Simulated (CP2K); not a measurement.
# A workflow on B3H9 ((H2B-mu-H)3), part 2 of 2

CP2K 2026.2. Earlier steps stand in the parts before.

## Step 6: A geometry optimisation at GFN0-xTB (held atoms (9, 8), held value 2.5773 angstrom, restraint k 0.5 a.u.) (run 5)

gas.inp reads:

```
&FORCE_EVAL
 METHOD QUICKSTEP
 &DFT
  &QS
   METHOD XTB
   EPS_DEFAULT 1.0E-10
   &XTB
    GFN_TYPE 0
    CHECK_ATOMIC_CHARGES F
   &END XTB
  &END QS
  &POISSON
   PERIODIC NONE
   POISSON_SOLVER ANALYTIC
  &END POISSON
  &SCF
   SCF_GUESS ATOMIC
   EPS_SCF 1.0E-06
   MAX_SCF 150
   ADDED_MOS 8
   &DIAGONALIZATION
    ALGORITHM STANDARD
   &END DIAGONALIZATION
   &MIXING
    METHOD DIRECT_P_MIXING
    ALPHA 0.4
   &END MIXING
  &END SCF
  &PRINT
   &MOMENTS
    PERIODIC F
    REFERENCE COM
    MAX_MOMENT 1
   &END MOMENTS
   &MULLIKEN OFF
   &END MULLIKEN
   &HIRSHFELD OFF
   &END HIRSHFELD
  &END PRINT
 &END DFT
 &SUBSYS
  &CELL
   ABC 15.4 15.8 15.9
   PERIODIC NONE
  &END CELL
  &COORD
   B      0.061070     0.916400    -0.999120
   H      0.963740     1.664840    -1.064920
   H     -0.784320     0.979390    -1.812500
   H     -0.498010     1.087250     0.148940
   B     -0.614700     0.310680     1.169190
   H     -1.760820     0.103100     1.323300
   H     -0.006600     0.795590     2.049840
   H     -0.661434    -0.403461     1.947824
   B      0.553100    -1.227570    -0.170720
   H      1.673690    -1.424520     0.121490
   H     -0.077930    -2.113490    -0.614210
   H      0.544940    -0.276140    -1.039820
  &END COORD
  &TOPOLOGY
   &CENTER_COORDINATES
   &END CENTER_COORDINATES
  &END TOPOLOGY
  &COLVAR
   &DISTANCE
    ATOMS 9 8
   &END DISTANCE
  &END COLVAR
 &END SUBSYS
&END FORCE_EVAL

&MOTION
 &GEO_OPT
  OPTIMIZER BFGS
  MAX_ITER 100
  MAX_FORCE 0.001
  RMS_FORCE 6.7E-04
 &END GEO_OPT
 &CONSTRAINT
  &COLLECTIVE
   COLVAR 1
   INTERMOLECULAR T
   TARGET [angstrom] 2.5773
   &RESTRAINT
    K 0.5
   &END RESTRAINT
  &END COLLECTIVE
 &END CONSTRAINT
 &PRINT
  &TRAJECTORY
   &EACH
    GEO_OPT 1
   &END EACH
  &END TRAJECTORY
  &FORCES ON
   &EACH
    GEO_OPT 1
   &END EACH
  &END FORCES
  &RESTART OFF
  &END RESTART
  &RESTART_HISTORY OFF
  &END RESTART_HISTORY
 &END PRINT
&END MOTION

&GLOBAL
 PROJECT gas
 RUN_TYPE GEO_OPT
 PRINT_LEVEL LOW
&END GLOBAL
```

Started as:

```sh
$ OMP_NUM_THREADS=1 cp2k.psmp -i gas.inp -o gas.out
```

The log of the run:

```text
CP2K| version string:                                       CP2K version 2026.2
[...]
 GLOBAL| Method name                                                        CP2K
[...]
 GLOBAL| Run type                                                        GEO_OPT
[...]
                             - Atoms:                                         12
[...]
                             - Spherical basis functions:                     30
[...]
 Number of electrons:                                                         18
[...]
 ENERGY| Total FORCE_EVAL ( QS ) energy [hartree]             -8.843592359492629
[...]
 OPT| Step number                                                              0
[...]
 OPT| Total energy [hartree]                                       -8.8435923595
[...]
 OPT| Step number                                                             26
[...]
 OPT| Total energy [hartree]                                       -8.9878980880
[...]
 OPT| Step number                                                             27
[...]
 OPT| Total energy [hartree]                                       -8.9878983982
[...]
 ***                    GEOMETRY OPTIMIZATION COMPLETED                      ***
[...]
 TB_DIPOLE| Moment [Debye]          1.72650033      -1.88347438      -2.35779173
 TB_DIPOLE| Derivative [a.u.]       0.00000000       0.00000000       0.00000000
 ENERGY| Total FORCE_EVAL ( QS ) energy [hartree]             -8.987898398185829
[...]
```

Run time: 0.42 s. Hardware: 1 thread of Arm Neoverse V2, shared host.

Step by step:

```
step  energy from the first frame kept (eV)
   1                                 0.0000
   3                                -2.6075
   5                                -2.9424
   7                                -3.1143
   9                                -3.1306
  11                                -3.1436
  13                                -3.1635
  15                                -3.1873
  17                                -3.2004
  19                                -3.2098
  21                                -3.2135
  23                                -3.2144
  25                                -3.2149
  27                                -3.2149
  28                                -3.2149
```

After the run. Bond lengths: B1–H2 1.173 Å, B1–H3 1.173 Å, B1–H4 1.210 Å, B5–H6 1.177 Å, B5–H7 1.177 Å, B5–H8 1.178 Å, B9–H10 1.167 Å, B9–H11 1.167 Å, B9–H12 1.205 Å. Angles: H2–B1–H3 120.2°, H2–B1–H4 115.6°, H3–B1–H4 115.6°, H6–B5–H7 117.7°, H6–B5–H8 117.4°, H7–B5–H8 117.4°, H10–B9–H11 123.1°, H10–B9–H12 118.4°, H11–B9–H12 118.4°.

## Step 7: A structure relaxation at GFN0-xTB (held atoms (9, 8), held value 3.2216 angstrom, restraint k 0.5 a.u.) (run 6)

calc.inp reads:

```
&GLOBAL
    PROJECT_NAME calc
    RUN_TYPE GEO_OPT
    PRINT_LEVEL LOW
&END GLOBAL

&FORCE_EVAL
    METHOD QUICKSTEP
    &DFT
        CHARGE 0
        MULTIPLICITY 1
        &QS
            METHOD XTB
            EPS_DEFAULT 1.0E-10
            &XTB
                GFN_TYPE 0
                CHECK_ATOMIC_CHARGES F
            &END XTB
        &END QS
        ! no periodic images
        &POISSON
            PERIODIC NONE
            POISSON_SOLVER ANALYTIC
        &END POISSON
        &SCF
            SCF_GUESS ATOMIC
            EPS_SCF 1.0E-06
            MAX_SCF 150
            ADDED_MOS 8
            &DIAGONALIZATION
                ALGORITHM STANDARD
            &END DIAGONALIZATION
            &MIXING
                METHOD DIRECT_P_MIXING
                ALPHA 0.4
            &END MIXING
        &END SCF
        ! extra output
        &PRINT
            &MOMENTS
                PERIODIC F
                REFERENCE COM
                MAX_MOMENT 1
            &END MOMENTS
            &MULLIKEN OFF
            &END MULLIKEN
            &HIRSHFELD OFF
            &END HIRSHFELD
        &END PRINT
    &END DFT
    &SUBSYS
        &CELL
            ABC [angstrom] 15.4 15.8 16.3
            PERIODIC NONE
        &END CELL
        &COORD
            B      0.061070     0.916400    -0.999120
            H      0.963740     1.664840    -1.064920
            H     -0.784320     0.979390    -1.812500
            H     -0.498010     1.087250     0.148940
            B     -0.614700     0.310680     1.169190
            H     -1.760820     0.103100     1.323300
            H     -0.006600     0.795590     2.049840
            H     -0.965055    -0.197441     2.477439
            B      0.553100    -1.227570    -0.170720
            H      1.673690    -1.424520     0.121490
            H     -0.077930    -2.113490    -0.614210
            H      0.544940    -0.276140    -1.039820
        &END COORD
        &TOPOLOGY
            &CENTER_COORDINATES
            &END CENTER_COORDINATES
        &END TOPOLOGY
        &COLVAR
            &DISTANCE
                ATOMS 9 8
            &END DISTANCE
        &END COLVAR
    &END SUBSYS
&END FORCE_EVAL

&MOTION
    &GEO_OPT
        OPTIMIZER BFGS
        MAX_ITER 100
        MAX_FORCE 0.001
        RMS_FORCE 6.7E-04
    &END GEO_OPT
    &CONSTRAINT
        &COLLECTIVE
            COLVAR 1
            INTERMOLECULAR T
            TARGET [angstrom] 3.2216
            &RESTRAINT
                K 0.5
            &END RESTRAINT
        &END COLLECTIVE
    &END CONSTRAINT
    &PRINT
        &TRAJECTORY
            &EACH
                GEO_OPT 1
            &END EACH
        &END TRAJECTORY
        &FORCES ON
            &EACH
                GEO_OPT 1
            &END EACH
        &END FORCES
        &RESTART OFF
        &END RESTART
        &RESTART_HISTORY OFF
        &END RESTART_HISTORY
    &END PRINT
&END MOTION
```

Started as:

```sh
$ OMP_NUM_THREADS=1 cp2k.psmp -i calc.inp -o calc.out
```

The log of the run:

```text
CP2K| version string:                                       CP2K version 2026.2
[...]
 GLOBAL| Method name                                                        CP2K
[...]
 GLOBAL| Run type                                                        GEO_OPT
[...]
                             - Atoms:                                         12
[...]
                             - Spherical basis functions:                     30
[...]
 Number of electrons:                                                         18
[...]
 ENERGY| Total FORCE_EVAL ( QS ) energy [hartree]             -8.779551863875692
[...]
 OPT| Step number                                                              0
[...]
 OPT| Total energy [hartree]                                       -8.7795518639
[...]
 OPT| Step number                                                             31
[...]
 OPT| Total energy [hartree]                                       -8.9879256543
[...]
 OPT| Step number                                                             32
[...]
 OPT| Total energy [hartree]                                       -8.9879260480
[...]
 ***                    GEOMETRY OPTIMIZATION COMPLETED                      ***
[...]
 TB_DIPOLE| Moment [Debye]          2.00479110      -2.03347263      -2.87917089
 TB_DIPOLE| Derivative [a.u.]       0.00000000       0.00000000       0.00000000
 ENERGY| Total FORCE_EVAL ( QS ) energy [hartree]             -8.987926047975021
[...]
```

Run time: 0.46 s. Hardware: 1 thread of Arm Neoverse V2, shared host.

Steps, from the record of the run:

```
step  energy from the first frame kept (eV)
   1                                 0.0000
   3                                -3.5054
   5                                -4.9146
   7                                -5.5471
   9                                -5.6098
  11                                -5.6824
  13                                -5.7350
  15                                -5.7440
  17                                -5.7452
  19                                -5.7462
  21                                -5.7470
  23                                -5.7473
  25                                -5.7475
  27                                -5.7476
  29                                -5.7478
  31                                -5.7479
  33                                -5.7479
```

After the run. Bond lengths: B1–H2 1.172 Å, B1–H3 1.172 Å, B1–H4 1.212 Å, B5–H6 1.177 Å, B5–H7 1.177 Å, B5–H8 1.177 Å, B9–H10 1.167 Å, B9–H11 1.167 Å, B9–H12 1.206 Å. Angles: H2–B1–H3 120.3°, H2–B1–H4 115.9°, H3–B1–H4 115.8°, H6–B5–H7 117.7°, H6–B5–H8 117.6°, H7–B5–H8 117.6°, H10–B9–H11 122.8°, H10–B9–H12 118.6°, H11–B9–H12 118.6°.

## Step 8: Results

What follows sums up all 2 parts.

```
                                                  quantity         value
                  run 1, GFN0-xTB: total energy at the end   -8.99260 Eh
run 1, GFN0-xTB: dipole moment (from atomic charges alone)        0.10 D
                        run 1, GFN0-xTB: dispersion energy  -5.58 kJ/mol
                  run 2, GFN0-xTB: total energy at the end   -8.99084 Eh
run 2, GFN0-xTB: dipole moment (from atomic charges alone)        2.47 D
                        run 2, GFN0-xTB: dispersion energy  -5.72 kJ/mol
                  run 3, GFN0-xTB: total energy at the end   -8.98733 Eh
run 3, GFN0-xTB: dipole moment (from atomic charges alone)        4.24 D
                  run 4, GFN0-xTB: total energy at the end   -8.98807 Eh
run 4, GFN0-xTB: dipole moment (from atomic charges alone)        2.85 D
                        run 4, GFN0-xTB: dispersion energy  -5.86 kJ/mol
                  run 5, GFN0-xTB: total energy at the end   -8.98790 Eh
run 5, GFN0-xTB: dipole moment (from atomic charges alone)        3.48 D
                        run 5, GFN0-xTB: dispersion energy  -5.79 kJ/mol
                  run 6, GFN0-xTB: total energy at the end   -8.98793 Eh
run 6, GFN0-xTB: dipole moment (from atomic charges alone)        4.06 D
                        run 6, GFN0-xTB: dispersion energy  -5.71 kJ/mol
```

The dipole (run 1, GFN0-xTB) comes from point charges on the atoms alone, without atomic dipoles, so it is partial. The dipole (run 2, GFN0-xTB) comes from point charges on the atoms alone, without atomic dipoles, so it is partial. The dipole (run 3, GFN0-xTB) comes from point charges on the atoms alone, without atomic dipoles, so it is partial. The dipole (run 4, GFN0-xTB) comes from point charges on the atoms alone, without atomic dipoles, so it is partial. The dipole (run 5, GFN0-xTB) comes from point charges on the atoms alone, without atomic dipoles, so it is partial. The dipole (run 6, GFN0-xTB) comes from point charges on the atoms alone, without atomic dipoles, so it is partial.
